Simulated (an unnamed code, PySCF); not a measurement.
Dimer: H2O (SMILES O) (first 3 atoms) with CH4 (SMILES C); geometry from B3LYP-D3(BJ)/def2-TZVP, rigid monomers moved along the line of their centres of mass till H3···C4 is 2.49 Å.
(charge 0, multiplicity 1):
```tsv
atom	x (Å)	y (Å)	z (Å)
O	-0.1179	0.4764	-0.5500
H	0.7118	0.0254	-0.3627
H	-0.4437	0.7588	0.3109
C	-0.0178	-0.0664	2.6185
H	0.9903	0.2476	2.3496
H	-0.6814	0.7984	2.6187
H	-0.3785	-0.8075	1.9064
H	-0.0034	-0.5024	3.6160
```

Quantity: the interaction energy.

Counterpoise-corrected where a basis set is named; no monomer relaxation.

Cores are frozen in the correlated methods. CBS(a, b) extrapolates the correlation energy as X⁻³ and adds the Hartree–Fock energy of set b.

Run with the unnamed code (Gaussian basis) for Hartree–Fock, density functionals and correlated methods; PySCF for the dispersion terms. Each number belongs to the level named beside it.

Costs are ratios of core time to PBE/def2-TZVPPD (roughly 2.8 s), for whole runs (searches for the state included, and forces where a run took them) on one shared machine, so rough; each difference counts from -1.6 kJ/mol (CCSD(T)/CBS(aug-cc-pVDZ, aug-cc-pVTZ), a level with limits of its own).

A star marks coupled-cluster runs past 200 virtual orbitals, where the program's memory plan changes under this machine's limit, so their costs aren't comparable with smaller runs.

```
level                      basis functions   cost
-------------------------  ---------------  -----
PBE/def2-TZVPPD                        179     ×1
PBE-D3(BJ)/def2-TZVPPD                 179     ×1
PBE0/def2-TZVPPD                       179     ×1
PBE0-D3(BJ)/def2-TZVPPD                179     ×1
B3LYP/def2-TZVPPD                      179     ×2
B3LYP-D3(BJ)/def2-TZVPPD               179     ×2
r2SCAN/def2-TZVPPD                     179     ×2
r2SCAN-D3(BJ)/def2-TZVPPD              179     ×2
wB97X-V/def2-TZVPPD                    179     ×3
wB97M-V/def2-TZVPPD                    179     ×3
CCSD(T)/aug-cc-pVDZ                    100     ×3
CCSD(T)/aug-cc-pVTZ                    230  ×300*
```

### Question
With a budget of 10 times the cost of PBE/def2-TZVPPD, which level comes closest?

### Answer
r2SCAN/def2-TZVPPD, at -0.1 kJ/mol; next is PBE0-D3(BJ)/def2-TZVPPD at -0.2 kJ/mol.

Each difference (kJ/mol): PBE/def2-TZVPPD 2.2; PBE-D3(BJ)/def2-TZVPPD -0.7; PBE0/def2-TZVPPD 2.3; PBE0-D3(BJ)/def2-TZVPPD -0.2; B3LYP/def2-TZVPPD 5.0; B3LYP-D3(BJ)/def2-TZVPPD 0.6; r2SCAN/def2-TZVPPD -0.1; r2SCAN-D3(BJ)/def2-TZVPPD -1.0; wB97X-V/def2-TZVPPD 0.4; wB97M-V/def2-TZVPPD 0.4; CCSD(T)/aug-cc-pVDZ 2.6; CCSD(T)/aug-cc-pVTZ 0.7.

The unnamed code is an electronic-structure program.
